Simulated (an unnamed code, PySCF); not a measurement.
Species: C4H5, net charge 0, doublet state. It need not be the lowest isomer of its formula. SMILES: CC1=C[CH]1
Structure (B3LYP-D3(BJ)/def2-TZVP (unnamed code) minimum search):
```xyz
9

C      1.5704    -0.0434    -0.0304
C      0.1025     0.0124     0.0296
C     -0.9996     0.6074     0.4180
C     -1.1416    -0.6389    -0.3274
H      1.9202    -0.9881     0.3956
H      1.9055    -0.0252    -1.0707
H      2.0337     0.7835     0.5078
H     -1.4719     1.4219     0.9387
H     -1.5777    -0.8170    -1.3107
```
Charge 0, spin multiplicity 2.


Property: enthalpy of formation at 298 K (from the atomisation energy, B3LYP-D3(BJ)/def2-TZVP harmonic zero-point and thermal terms from PySCF, and the atoms' enthalpies of formation in the G2/97 table; no spin-orbit terms, and no core term in the frozen-core levels), in kcal/mol. Correlated levels leave the core frozen unless marked. Open shells are spin-unrestricted. Spin-orbit coupling is left out. No relativistic terms. The coupled-cluster limit lacks core correlation, which all-electron functionals hold. Basis-set limits of correlation are two-point, X^-3; Hartree-Fock from the larger set. The bracket is a focal-point correction in the basis named.

```json
[
 {"level": "PBE/def2-TZVPD", "program": "unnamed code", "enthalpy of formation at 298 K (kcal/mol)": "75.1", "minus last row": "-32.4"},
 {"level": "PBE0/def2-TZVP", "program": "unnamed code", "enthalpy of formation at 298 K (kcal/mol)": "91.3", "minus last row": "-16.2"},
 {"level": "HSE06-D3(BJ)/def2-TZVPD", "program": "unnamed code + dftd3", "enthalpy of formation at 298 K (kcal/mol)": "88.1", "minus last row": "-19.4"},
 {"level": "CAM-B3LYP-D3(BJ)/def2-TZVPD", "program": "unnamed code + dftd3", "enthalpy of formation at 298 K (kcal/mol)": "99.4", "minus last row": "-8.1"},
 {"level": "CCSD/6-31G*", "program": "unnamed code", "enthalpy of formation at 298 K (kcal/mol)": "186.9", "minus last row": "79.4"},
 {"level": "CCSD(T)/aug-cc-pVDZ", "program": "unnamed code", "enthalpy of formation at 298 K (kcal/mol)": "170.2", "minus last row": "62.7"},
 {"level": "RI-MP2/CBS(aug-cc-pVTZ,aug-cc-pVQZ)+[CCSD(T)-MP2]/aug-cc-pVTZ", "program": "unnamed code", "enthalpy of formation at 298 K (kcal/mol)": "107.5", "minus last row": "0.0"}
]
```
